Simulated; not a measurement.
Input file:

```yaml
crystal:
  periodic: [false, false, false]
  atoms:
    - {symbol: C, position_ang: [0.000000, 0.000000, 0.000000]}
    - {symbol: F, position_ang: [0.000000, 0.000000, 4.073000]}
basis:
  gaussian: {orbitals: 6-31G}
total_charge: 1
magnetization: {spin_polarized: false, initial_magnetization: 2}
correlation: {method: ccsdt_q, electrons: outside_noble_gas}
```

```sh
$ dft run in.yaml --threads 1 --pin off --events-out ev --progress --plain --max-ram 2393MiB
```

Log:

```
309 factors; integrals over basis functions are off by at most 2.9e-8 eV
mean field evaluation 1: about -3684.5579 eV, gradient 7.9e1 eV
mean field evaluation 2: about -3684.5701 eV, gradient 7.8e1 eV
mean field evaluation 4: about -3717.9707 eV, gradient 1.0e1 eV
mean field evaluation 8: about -3718.2661 eV, gradient 2.3e-1 eV
mean field evaluation 16: about -3718.2689 eV, gradient 9.0e-7 eV
mean field evaluation 32: about -3718.2732 eV, gradient 1.1e-2 eV
mean field evaluation 64: about -3718.2726 eV, gradient 5.6e-3 eV
mean field evaluation 96: about -3717.3060 eV, gradient 1.4e1 eV
mean field evaluation 128: about -3718.2714 eV, gradient 1.8e-1 eV
mean field evaluation 160: about -3718.2733 eV, gradient 2.4e-2 eV
...
mean field -3718.27317801 eV, -136.6440189559 hartree, gradient 4.6e-10 eV, S^2 2.000000; 22 other end points of the search recorded, 0 dependent functions left out
...
determinant -3718.27317801 eV, -136.6440189559 hartree, with singles and doubles -3721.91288884 eV, -136.7777758616 hartree
determinant -3718.27215667 eV, -136.6439814221 hartree, with singles and doubles -3721.91187008 eV, -136.7777384228 hartree
determinant -3718.26888508 eV, -136.6438611934 hartree, with singles and doubles -3721.90852538 eV, -136.7776155074 hartree
determinant -3718.22043276 eV, -136.6420806037 hartree, with singles and doubles -3721.85891781 eV, -136.7757924631 hartree
determinant -3718.21526797 eV, -136.6418908011 hartree, with singles and doubles -3721.85384847 eV, -136.7756061682 hartree
determinant -3718.27317801 eV, -136.6440189559 hartree, with singles and doubles -3721.91294397 eV, -136.7777778876 hartree
determinant -3718.27215667 eV, -136.6439814221 hartree, with singles and doubles -3721.91192914 eV, -136.7777405934 hartree
determinant -3718.26888508 eV, -136.6438611934 hartree, with singles and doubles -3721.90855402 eV, -136.7776165600 hartree
determinant -3718.22043276 eV, -136.6420806037 hartree, with singles and doubles -3721.85893618 eV, -136.7757931381 hartree
determinant -3718.21526797 eV, -136.6418908011 hartree, with singles and doubles -3721.85386710 eV, -136.7756068529 hartree
2 core orbitals not correlated: weight in the atoms' cores, before any rotation towards them, 1.000 or more for the frozen orbitals, at most 0.000 for the correlated occupied ones
reference -3718.27317801 eV, -136.6440189559 hartree; 6, 4 occupied and 10, 12 virtual orbitals, 309 factors
second order -2.86215292 eV of doubles, -0.01695290 eV of singles
...
the amplitudes didn't converge, or were refused; trying again from the screening CCSD amplitudes
...
cycle 290  -3.66315843 eV  change   -1.2e-9 eV  update   5.6e-5
cycle 291  -3.66315843 eV  change   -2.1e-9 eV  update   2.0e-5
cycle 292  -3.66315843 eV  change   -2.1e-9 eV  update   1.3e-4
cycle 293  -3.66315843 eV  change   -2.5e-9 eV  update   1.2e-4
cycle 294  -3.66315844 eV  change   -3.5e-9 eV  update   1.4e-4
cycle 295  -3.66315844 eV  change   -3.2e-9 eV  update   7.3e-5
cycle 296  -3.66315844 eV  change   -3.0e-9 eV  update   1.4e-4
cycle 297  -3.66315844 eV  change   -2.9e-9 eV  update   9.5e-5
cycle 298  -3.66315845 eV  change   -3.2e-9 eV  update   8.3e-5
cycle 299  -3.66315845 eV  change   -2.1e-9 eV  update   7.2e-5
Error: not converged in 300 cycles: update norm 9.172e-6, energy change -1.367e-9 eV, smallest ratio of the change in the update to the step in singles and doubles: 6.7e-3
```

The run gave no result to rely on (not converged).

Ran on 1 thread of Arm Neoverse V1, shared host: 28 s wall, 0.14 GiB peak host memory.
